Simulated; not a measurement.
Diatomic ClF, closed-shell singlet (the spin of the measured ground state).

D_e counts from the fitted minimum to each atom's lowest state at the same level, without counterpoise. The singlet is restricted.

Frozen-core correlation. CBS(a, b) extrapolates the correlation energy as X⁻³ and adds the Hartree–Fock energy of set b.

Codes used: the program. Each number belongs to the level named beside it.

PBE/def2-TZVPP gives 300.4 kJ/mol for the bond energy D_e.

Task: How do the other levels lie against it? Give each less PBE: r2SCAN/def2-TZVPP, PBE0/def2-TZVPP, wB97M-V/def2-TZVPP, B2PLYP/def2-TZVPP, CCSD(T)/CBS(def2-TZVPP, def2-QZVPP).

Result: r2SCAN/def2-TZVPP -42.3; PBE0/def2-TZVPP -47.5; wB97M-V/def2-TZVPP -36.2; B2PLYP/def2-TZVPP -53.3; CCSD(T)/CBS(def2-TZVPP, def2-QZVPP) -41.4 kJ/mol. 0 of 5 lie above PBE; the widest gap is to B2PLYP/def2-TZVPP.
